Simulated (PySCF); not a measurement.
# Excitation energies in several basis sets

Compound: maleimide, C4H3NO2.
Atom-mapped SMILES: `[O:1]=[C:2]1[CH:3]=[CH:4][C:5](=[O:6])[NH:7]1` (hydrogens: H8 on C3; H9 on C4; H10 on N7)

TDDFT with PBE0 (PySCF), vertical singlets, core orbitals frozen in the response, spherical d and f functions. Isolated species at its PBE0-D3(BJ)/def2-SVP geometry, gas phase.

How do the low singlets change with the basis? Take 6-31G*, def2-SVP, 6-31+G*, def2-SVPD, aug-cc-pVDZ, def2-TZVP and def2-TZVPD.

```csv
basis,functions,diffuse,S1 (eV),S2 (eV),S3 (eV),S4 (eV),S5 (eV),LUMO (eV),α (au)
6-31G*,104,no,3.50,4.30,4.69,5.97,7.65,-2.53,47.2
def2-SVP,113,no,3.49,4.27,4.71,5.97,7.64,-2.73,48.2
6-31+G*,132,yes,3.54,4.33,4.64,5.88,7.30,-2.90,56.2
def2-SVPD,170,yes,3.54,4.32,4.65,5.89,7.40,-2.94,58.5
aug-cc-pVDZ,188,yes,3.52,4.32,4.63,5.86,7.01,-2.86,59.4
def2-TZVP,235,no,3.53,4.32,4.65,5.88,7.53,-2.83,55.6
def2-TZVPD,292,yes,3.53,4.31,4.64,5.86,7.24,-2.88,59.6
```

States are compared by their number. Against the largest diffuse basis here (def2-TZVPD, itself not a converged limit), sets without diffuse functions differ by up to 0.04 eV in S1 and 0.41 eV in S5; the smaller diffuse sets differ by up to 0.02 and 0.23 eV. State by state, the largest deviation of a set without diffuse functions is S1 0.04, S2 0.04, S3 0.07, S4 0.11, S5 0.41 eV. The same number needn't mean the same state in each row. Against def2-TZVPD the polarisability deviates by -21% in 6-31G*, -19% in def2-SVP, -6% in 6-31+G*, -2% in def2-SVPD, 0% in aug-cc-pVDZ, -7% in def2-TZVP. A single + in a Pople set puts diffuse functions on heavy atoms only.

Wall-clock times with 10 atoms in the input: TDDFT PBE0/6-31+G*, 11 s; TDDFT PBE0/6-31G*, 17 s; TDDFT PBE0/def2-SVP, 19 s; TDDFT PBE0/aug-cc-pVDZ, 20 s; TDDFT PBE0/def2-TZVP, 26 s; TDDFT PBE0/def2-TZVPD, 40 s; TDDFT PBE0/def2-SVPD, 3 min. They ran on one thread (processor not recorded). This isn't a like-for-like benchmark.
